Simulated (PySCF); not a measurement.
# BCl (SMILES [B]Cl): CAM-B3LYP/ANO-RCC-VDZ (sfX2C)

What is the vertical ionisation energy of BCl at CAM-B3LYP/ANO-RCC-VDZ (sfX2C)? The job is set up through a Python script.

The results are computed with PySCF 2.14.0.

## (1) The molecule

BCl has 2 atoms, charge 0, and is taken as a singlet. As SMILES, `[B]Cl`. Geometry: relaxed at PBE0-D4/def2-TZVP.

Bond lengths: B1–Cl2 1.718 Å.

## (2) The energy at CAM-B3LYP/ANO-RCC-VDZ (sfX2C)

mol.xyz reads:

```xyz
2
BCl
B      0.000000     0.000000    -0.069660
Cl     0.000000     0.000000     1.648190
```

input.py reads:

```python
from pyscf import gto, dft

mol = gto.Mole()
mol.atom = 'mol.xyz'
mol.verbose = 3
mol.spin = 0
mol.basis = 'ano-rcc-vdz'
mol.max_memory = 1860
mol.build()

mf = dft.RKS(mol, xc='cam-b3lyp')
mf = mf.sfx2c1e()
mf.conv_tol = 1e-10
mf.grids.level = 4
mf.kernel()
if not mf.converged:
    mf = mf.newton().run(mf.mo_coeff, mf.mo_occ)

energy = mf.e_tot
print('E(%s) = %.9f' % ('CAM-B3LYP', energy))
```

Started as:

```console
$ OMP_NUM_THREADS=1 python input.py
```

Log:

```text
converged SCF energy = -486.393389079116
E(CAM-B3LYP) = -486.393389079
```

Run time: 2.9 s. Hardware: 1 thread of Arm Neoverse V2, shared host; peak memory 0.17 GiB.

## (3) The doublet cation at the same level

geometry.xyz reads:

```xyz
2

B      0.000000     0.000000    -0.069660
Cl     0.000000     0.000000     1.648190
```

job.py reads:

```python
from pyscf import gto, dft

mol = gto.Mole()
mol.atom = 'geometry.xyz'
mol.verbose = 3
mol.spin = 1
mol.charge = 1
mol.basis = 'ano-rcc-vdz'
mol.max_memory = 1860
mol.build()

ks = dft.UKS(mol)
ks.xc = 'cam-b3lyp'
ks = ks.sfx2c1e()
ks.grids.level = 4
ks.conv_tol = 1e-10
ks.kernel()
if not ks.converged:
    ks = ks.newton().run(ks.mo_coeff, ks.mo_occ)

e_final = ks.e_tot
print('E = %.10f Eh' % e_final)
```

Started as:

```console
$ OMP_NUM_THREADS=1 python job.py
```

Log:

```text
WARN: HOMO -0.259658786103674 >= LUMO -0.259658786103673

converged SCF energy = -486.01668801988  <S^2> = 0.75818521  2S+1 = 2.0081685
E = -486.0166880199 Eh
```

It took 4.2 s on 1 thread of Arm Neoverse V2, shared host; peak memory 0.18 GiB.

## (4) Summary of results

At CAM-B3LYP/ANO-RCC-VDZ (sfX2C):

| quantity | value |
| --- | --- |
| singlet BCl: total energy | -486.39339 Eh |
| singlet BCl: dipole moment | 0.83 D |
| singlet BCl: HOMO energy | -8.91 eV |
| singlet BCl: LUMO energy | -0.67 eV |
| singlet BCl: HOMO–LUMO gap | 8.23 eV |
| doublet cation: total energy | -486.01669 Eh |
| doublet cation: HOMO energy (highest over α and β) | -19.31 eV |
| doublet cation: LUMO energy (lowest over α and β) | -11.51 eV |
| doublet cation: ⟨S²⟩ | 0.758 |
| vertical ionisation energy (to the doublet cation) | 10.251 eV |

**Reading.** Removing an electron at fixed nuclei costs 10.25 eV (236 kcal/mol). The negative HOMO energy of the first species, 8.91 eV, lies 1.34 eV below that difference.
